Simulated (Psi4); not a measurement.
# SiH2S2 (SMILES S[Si]S) at DSD-PBEP86/def2-SVPD (density fitting for correlation), part 2 of 2

Psi4 1.11.

## (3) The doublet anion, same level

Input file job.dat:

```
memory 1600 mb

molecule molecule1 {
  -1 2
  S
  Si 1 R2
  S 2 R3 1 A3
  H 1 R4 2 A4 3 D4
  H 3 R5 2 A5 1 D5

  R2 = 2.139604
  R3 = 2.145206
  A3 = 98.16943
  R4 = 1.344446
  A4 = 94.76132
  D4 = -179.99585
  R5 = 1.346381
  A5 = 101.23538
  D5 = 0.00657
  units angstrom
  symmetry c1
  no_reorient
  no_com
}

set basis def2-SVPD
set reference uks
set puream true
set e_convergence 1e-09
set d_convergence 1e-08
set scf_type pk
set dft_radial_points 99
set dft_spherical_points 590
set num_frozen_docc 15
set maxiter 200

energy_value, wavefunction = energy('dsd-pbep86', return_wfn=True)
```

Launch:

```
psi4 -i job.dat -o job.out -n 1
```

job.out:

```text
Psi4 1.11 release

   => Loading Basis Set <=

    Name: DEF2-SVPD
    Role: ORBITAL
    Keyword: BASIS

         ---------------------------------------------------------
                                   SCF
                              UKS Reference
                        1 Threads,   1525 MiB Core
         ---------------------------------------------------------

  ==> Geometry <==

    Molecular point group: c1
    Full point group: C1

    Geometry (in Angstrom), charge = -1, multiplicity = 2:

       Center              X                  Y                   Z               Mass
    ------------   -----------------  -----------------  -----------------  -----------------
         S           -0.000002665797     0.735934357942    -1.480620166111    31.972071174400
         SI          -0.000002665797     0.735934357942     0.658983833889    27.976926534650
         S           -0.000002665797    -1.387502497624     0.963819368003    31.972071174400
         H            0.000094377946     2.075740836010    -1.592216038914     1.007825032230
         H            0.000148762375    -1.834824543366    -0.306080140471     1.007825032230

  Running in c1 symmetry.

  Rotational constants: A =      0.41043  B =      0.09618  C =      0.07792 [cm^-1]
  Rotational constants: A =  12304.28771  B =   2883.41323  C =   2335.99188 [MHz]
  Nuclear repulsion =  175.698378337244407

  Charge       = -1
  Multiplicity = 2
  Electrons    = 49
  Nalpha       = 25
  Nbeta        = 24

  ==> Algorithm <==

  SCF Algorithm Type is PK.
  DIIS enabled.
  MOM disabled.
  Fractional occupation disabled.
  Guess Type is SAD.
  Energy threshold   = 1.00e-09
  Density threshold  = 1.00e-08
  Integral threshold = 1.00e-12

  ==> Primary Basis <==

  Basis Set: DEF2-SVPD
    Blend: DEF2-SVPD
    Number of shells: 40
    Number of basis functions: 94
    Number of Cartesian functions: 100
    Spherical Harmonics?: true
    Max angular momentum: 2

  ==> DFT Potential <==

   => LibXC <=

    Version 7.1.2

   => Composite Functional: DSD-PBEP86 <=

    DSD-PBEP86 SCS Double Hybrid XC Functional (not dispersion corrected)

    Deriv               =              1
    GGA                 =           TRUE
    Meta                =          FALSE

    Exchange Hybrid     =           TRUE
    MP2 Hybrid          =           TRUE

   => Exchange Functionals <=

    0.2800     XC_GGA_X_PBE

   => Exact (HF) Exchange <=

    0.7200               HF

   => Correlation Functionals <=

    0.4400     XC_GGA_C_P86

   => MP2 Correlation <=

    MP2 SCS Hybrid      =           TRUE
    MP2 OS Alpha        =       0.510000
    MP2 SS Alpha        =       0.360000

   => LibXC Density Thresholds  <==

    XC_GGA_C_P86:  1.00E-15
    XC_GGA_X_PBE:  1.00E-15

   => Molecular Quadrature <=

    Radial Scheme          =       TREUTLER
    Pruning Scheme         =           NONE
    Nuclear Scheme         =       TREUTLER

    Blocking Scheme        =         OCTREE
    BS radius alpha        =              1
    Pruning alpha          =              1
    Radial Points          =             99
    Spherical Points       =            590
    Total Points           =         281310
    Total Blocks           =           2127
    Max Points             =            256
    Max Functions          =             92
    Weights Tolerance      =       1.00E-15

  ==> Integral Setup <==

  Using in-core PK algorithm.
   Calculation information:
      Number of atoms:                   5
      Number of AO shells:              40
      Number of primitives:             74
      Number of atomic orbitals:       100
      Number of basis functions:        94

      Integral cutoff                 1.00e-12
      Number of threads:                 1

  Performing in-core PK
  Using 19940690 doubles for integral storage.
  We computed 317125 shell quartets total.
  Whereas there are 336610 unique shell quartets.

  ==> DiskJK: Disk-Based J/K Matrices <==

    J tasked:                  Yes
    K tasked:                  Yes
    wK tasked:                  No
    Memory [MiB]:              595
    Schwarz Cutoff:          1E-12

  Cached 50.0% of DFT collocation blocks in 0.318 [GiB].

  Minimum eigenvalue in the overlap matrix is 1.9071674099E-03.
  Reciprocal condition number of the overlap matrix is 2.8592576240E-04.
    Using symmetric orthogonalization.

  ==> Pre-Iterations <==

  SCF Guess: Superposition of Atomic Densities via on-the-fly atomic UHF (no occupation information).

   -------------------------
    Irrep   Nso     Nmo
   -------------------------
     A         94      94
   -------------------------
    Total      94      94
   -------------------------

  ==> Iterations <==

                        Total Energy        Delta E     RMS |[F,P]|

   @UKS iter SAD: -1085.27637719698259   -1.08528e+03   0.00000e+00
   @UKS iter   1: -1085.56992377359393   -2.93547e-01   3.48659e-03 ADIIS/DIIS
   @UKS iter   2: -1085.63714186248876   -6.72181e-02   1.94784e-03 ADIIS/DIIS
   @UKS iter   3: -1085.65891745572844   -2.17756e-02   2.63695e-04 ADIIS/DIIS
   @UKS iter   4: -1085.65984159739287   -9.24142e-04   1.07069e-04 ADIIS/DIIS
   @UKS iter   5: -1085.66002309528608   -1.81498e-04   3.38053e-05 DIIS
   @UKS iter   6: -1085.66004672890949   -2.36336e-05   1.41158e-05 DIIS
   @UKS iter   7: -1085.66005221672935   -5.48782e-06   5.45737e-06 DIIS
   @UKS iter   8: -1085.66005298974187   -7.73013e-07   2.38066e-06 DIIS
   @UKS iter   9: -1085.66005314108997   -1.51348e-07   8.94211e-07 DIIS
   @UKS iter  10: -1085.66005316990095   -2.88110e-08   4.14153e-07 DIIS
   @UKS iter  11: -1085.66005317626104   -6.36010e-09   2.43753e-07 DIIS
   @UKS iter  12: -1085.66005317898362   -2.72257e-09   1.21947e-07 DIIS
   @UKS iter  13: -1085.66005317973577   -7.52152e-10   5.71108e-08 DIIS
   @UKS iter  14: -1085.66005317988242   -1.46656e-10   2.31177e-08 DIIS
   @UKS iter  15: -1085.66005317990289   -2.04636e-11   9.25426e-09 DIIS
  Energy and wave function converged.

  ==> Post-Iterations <==

   Electrons on quadrature grid:
      Nalpha   =   24.9999998445 ; deviation = -1.555e-07
      Nbeta    =   23.9999998391 ; deviation = -1.609e-07
      Ntotal   =   48.9999996836 ; deviation = -3.164e-07

   @Spin Contamination Metric:   1.972922466E-02
   @S^2 Expected:                7.500000000E-01
   @S^2 Observed:                7.697292247E-01
   @S   Expected:                5.000000000E-01
   @S   Observed:                5.000000000E-01

    Orbital Energies [Eh]
    ---------------------

    Alpha Occupied:

       1A    -90.667261     2A    -90.662589     3A    -67.622549
       4A     -8.429003     5A     -8.424507     6A     -6.210244
       7A     -6.207878     8A     -6.206532     9A     -6.205935
      10A     -6.203170    11A     -6.202038    12A     -5.630705
      13A     -3.826596    14A     -3.822259    15A     -3.819972
      16A     -0.731119    17A     -0.694336    18A     -0.407275
      19A     -0.348472    20A     -0.287635    21A     -0.215807
      22A     -0.215240    23A     -0.168986    24A     -0.118009
      25A     -0.005184

    Alpha Virtual:

      26A      0.181679    27A      0.187768    28A      0.209534
      29A      0.224094    30A      0.227562    31A      0.228945
      32A      0.251216    33A      0.253944    34A      0.257032
      35A      0.271074    36A      0.312485    37A      0.330233
      38A      0.342745    39A      0.357308    40A      0.373411
      41A      0.395845    42A      0.400501    43A      0.401134
      44A      0.442061    45A      0.458458    46A      0.464494
      47A      0.465443    48A      0.474810    49A      0.487277
      50A      0.504927    51A      0.507159    52A      0.521767
      53A      0.533316    54A      0.552310    55A      0.575063
      56A      0.587128    57A      0.616072    58A      0.623503
      59A      0.659087    60A      0.702057    61A      0.806883
      62A      0.853370    63A      0.868217    64A      0.884550
      65A      0.886395    66A      0.907566    67A      0.935717
      68A      0.989719    69A      1.049395    70A      1.075968
      71A      1.090518    72A      1.101586    73A      1.120410
      74A      1.138907    75A      1.155994    76A      1.194059
      77A      1.225517    78A      1.252399    79A      1.254071
      80A      1.287429    81A      1.302102    82A      1.327745
      83A      1.355279    84A      1.435675    85A      1.555085
      86A      1.569336    87A      1.614782    88A      1.672070
      89A      2.022132    90A      2.031711    91A      2.090091
      92A      2.111696    93A      2.610850    94A      2.628166

    Beta Occupied:

       1A    -90.666720     2A    -90.662080     3A    -67.618780
       4A     -8.428417     5A     -8.423954     6A     -6.209947
       7A     -6.207720     8A     -6.205597     9A     -6.204228
      10A     -6.203112    11A     -6.199840    12A     -5.625942
      13A     -3.819914    14A     -3.818450    15A     -3.809125
      16A     -0.725248    17A     -0.690245    18A     -0.384730
      19A     -0.347845    20A     -0.278343    21A     -0.211642
      22A     -0.190173    23A     -0.154986    24A     -0.092303

    Beta Virtual:

      25A      0.182371    26A      0.188462    27A      0.210763
      28A      0.219726    29A      0.226480    30A      0.229125
      31A      0.241289    32A      0.252193    33A      0.256230
      34A      0.267023    35A      0.273428    36A      0.315378
      37A      0.338495    38A      0.344040    39A      0.374734
      40A      0.379922    41A      0.399459    42A      0.415007
      43A      0.416687    44A      0.445754    45A      0.467157
      46A      0.468995    47A      0.476391    48A      0.487934
      49A      0.489639    50A      0.510233    51A      0.516674
      52A      0.523851    53A      0.535795    54A      0.554367
      55A      0.577576    56A      0.588154    57A      0.617656
      58A      0.626054    59A      0.660196    60A      0.713016
      61A      0.849095    62A      0.862573    63A      0.872690
      64A      0.893921    65A      0.915548    66A      0.943564
      67A      0.944180    68A      0.993021    69A      1.068871
      70A      1.081929    71A      1.093588    72A      1.102910
      73A      1.124601    74A      1.142808    75A      1.157584
      76A      1.204471    77A      1.239018    78A      1.253605
      79A      1.257369    80A      1.295029    81A      1.310752
      82A      1.329320    83A      1.357540    84A      1.437400
      85A      1.556774    86A      1.571866    87A      1.617603
      88A      1.674465    89A      2.022714    90A      2.032465
      91A      2.090175    92A      2.111663    93A      2.611129
      94A      2.628293

    Final Occupation by Irrep:
              A
    DOCC [    24 ]
    SOCC [     1 ]
    NA   [    25 ]
    NB   [    24 ]

  @UKS Final Energy: -1085.66005317990289

   => Energetics <=

    Nuclear Repulsion Energy =            175.6983783372444066
    One-Electron Energy =               -1861.4691449463680328
    Two-Electron Energy =                 620.8824429356156998
    DFT Exchange-Correlation Energy =     -20.7717295063949017
    Empirical Dispersion Energy =           0.0000000000000000
    VV10 Nonlocal Energy =                  0.0000000000000000
    Total Energy =                      -1085.6600531799028886

  UHF NO Occupations:
  HONO-2 :   23  A 1.9992971
  HONO-1 :   24  A 1.9913769
  HONO-0 :   25  A 1.0000000
  LUNO+0 :   26  A 0.0086231
  LUNO+1 :   27  A 0.0007029
  LUNO+2 :   28  A 0.0002608
  LUNO+3 :   29  A 0.0001572

Computation Completed

Properties will be evaluated at   0.000000,   0.000000,   0.000000 [a0]

Properties computed using the SCF density matrix

 Multipole Moments:

 ------------------------------------------------------------------------------------
     Multipole            Electronic (a.u.)      Nuclear  (a.u.)        Total (a.u.)
 ------------------------------------------------------------------------------------

 L = 1.  Multiply by 2.5417464519 to convert [e a0] to [Debye]
 Dipole X            :         -0.0001697            0.0002277            0.0000581
 Dipole Y            :         -0.5961748            0.2247018           -0.3714730
 Dipole Z            :          0.9493049           -1.7788659           -0.8295610
 Magnitude           :                                                    0.9089354

 ------------------------------------------------------------------------------------

	total time  =         21 seconds =       0.35 minutes

   => Loading Basis Set <=

    Name: (DEF2-SVPD AUX)
    Role: RIFIT
    Keyword: DF_BASIS_MP2

	 --------------------------------------------------------
	                          DF-MP2
	      2nd-Order Density-Fitted Moller-Plesset Theory
	              UMP2 Wavefunction,   1 Threads

	 --------------------------------------------------------

	 --------------------------------------------------------
	                 NBF =    94, NAUX =   280
	 --------------------------------------------------------
	   CLASS    FOCC     OCC    AOCC    AVIR     VIR    FVIR
	   ALPHA      15      25      10      69      69       0
	    BETA      15      24       9      70      70       0
	 --------------------------------------------------------

	-----------------------------------------------------------
	 ==================> DF-MP2 Energies <====================
	-----------------------------------------------------------
	 Reference Energy          =   -1085.6600531799028886 [Eh]
	 Singles Energy            =      -0.0000000000000000 [Eh]
	 Same-Spin Energy          =      -0.1087235125766252 [Eh]
	 Opposite-Spin Energy      =      -0.3196013657967140 [Eh]
	 Correlation Energy        =      -0.4283248783733392 [Eh]
	 Total Energy              =   -1086.0883780582762483 [Eh]
	-----------------------------------------------------------
	 ================> DF-SCS-MP2 Energies <==================
	-----------------------------------------------------------
	 SCS Same-Spin Scale       =       0.3600000000000000 [-]
	 SCS Opposite-Spin Scale   =       0.5100000000000000 [-]
	 SCS Same-Spin Energy      =      -0.0391404645275851 [Eh]
	 SCS Opposite-Spin Energy  =      -0.1629966965563241 [Eh]
	 SCS Correlation Energy    =      -0.4197628098149319 [Eh]
	 SCS Total Energy          =   -1086.0798159897178721 [Eh]
	-----------------------------------------------------------

    DSD-PBEP86 Energy Summary
    -------------------------
    DFT Reference Energy                  = -1085.6600531799028886
    Scaled MP2 Correlation                =    -0.2021371610839092
    @Final double-hybrid DFT total energy = -1085.8621903409868992

	total time  =          1 seconds =       0.02 minutes

    Psi4 run time: 0:00:21.46
```

Run time: 23 s. Hardware: 1 thread of Intel Xeon Platinum 8223CL at 3.00GHz (Skylake/Cascade Lake), shared host; peak memory 0.69 GiB.

## (4) Summary of results

This closing draws on all 2 parts.

Level: DSD-PBEP86/def2-SVPD (density fitting for correlation), 15 core orbitals frozen.

| quantity | value |
| --- | --- |
| singlet SiH2S2: total energy | -1085.84851 Eh |
| singlet SiH2S2: HOMO energy (SCF part's orbitals) | -8.73 eV |
| singlet SiH2S2: LUMO energy (SCF part's orbitals) | -0.42 eV |
| singlet SiH2S2: HOMO–LUMO gap (SCF part's orbitals) | 8.31 eV |
| doublet anion: total energy | -1085.86219 Eh |
| doublet anion: HOMO energy (SCF part's orbitals) (highest over α and β) | -0.14 eV |
| doublet anion: LUMO energy (SCF part's orbitals) (lowest over α and β) | 4.94 eV |
| doublet anion: ⟨S²⟩ | 0.770 |
| vertical electron affinity (to the doublet anion) | 0.372 eV |

**Reading.** At fixed nuclei the extra electron is bound by 0.37 eV (8.6 kcal/mol).
